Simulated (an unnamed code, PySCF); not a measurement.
Molecule: Si2O2, charge 0, multiplicity 1. 
Geometry from a B3LYP-D3(BJ)/def2-TZVP (unnamed code) optimisation:
```xyz
4

Si     1.2294     0.0012    -0.0314
Si    -1.2294    -0.0012     0.0314
O     -0.0018     1.1724    -0.0287
O      0.0018    -1.1724     0.0287
```
Unstable Hartree-Fock reference: o1[si]2o[si]1=2.

Property: enthalpy of formation at 298 K (from the atomisation energy, B3LYP-D3(BJ)/def2-TZVP harmonic zero-point and thermal terms from PySCF, and the atoms' enthalpies of formation in the G2/97 table, which holds older values for B and Si; no spin-orbit terms, and no core term in the frozen-core levels), in kJ/mol. Valence correlation only, unless marked. UHF or UKS for open shells. No spin-orbit coupling. Non-relativistic unless marked X2C. The coupled-cluster limit lacks core correlation, which all-electron functionals hold. CBS marks a two-point X^-3 extrapolation of the correlation energy; Hartree-Fock from the larger set.

```json
[
 {"level": "PBE-D3(BJ)/def2-TZVPD", "program": "unnamed code + dftd3", "enthalpy of formation at 298 K (kJ/mol)": "-455.8", "minus last row": "-24.7"},
 {"level": "revPBE-D3(BJ)/def2-TZVPD", "program": "unnamed code + dftd3", "enthalpy of formation at 298 K (kJ/mol)": "-376.6", "minus last row": "54.5"},
 {"level": "TPSS/def2-TZVPD", "program": "PySCF", "enthalpy of formation at 298 K (kJ/mol)": "-378.6", "minus last row": "52.5"},
 {"level": "r2SCANh-D4/def2-TZVPD", "program": "unnamed code + dftd4", "enthalpy of formation at 298 K (kJ/mol)": "-374.1", "minus last row": "57.0"},
 {"level": "r2SCAN0-D4/def2-TZVPD", "program": "unnamed code + dftd4", "enthalpy of formation at 298 K (kJ/mol)": "-333.5", "minus last row": "97.6"},
 {"level": "MN15-D3(BJ)/def2-TZVPD", "program": "PySCF + dftd3", "enthalpy of formation at 298 K (kJ/mol)": "-476.8", "minus last row": "-45.7"},
 {"level": "RI-MP2/CBS(cc-pV(T+d)Z,cc-pV(Q+d)Z)", "program": "unnamed code", "enthalpy of formation at 298 K (kJ/mol)": "-525.9", "minus last row": "-94.8"},
 {"level": "CCSD(T)/cc-pV(T+d)Z", "program": "unnamed code", "enthalpy of formation at 298 K (kJ/mol)": "-344.8", "minus last row": "86.3"},
 {"level": "X2C-CCSD(T)/cc-pVTZ-DK", "program": "unnamed code", "enthalpy of formation at 298 K (kJ/mol)": "-321.0", "minus last row": "110.1"},
 {"level": "CCSD(T)/CBS(cc-pV(T+d)Z,cc-pV(Q+d)Z)", "program": "unnamed code", "enthalpy of formation at 298 K (kJ/mol)": "-431.1", "minus last row": "0.0"}
]
```
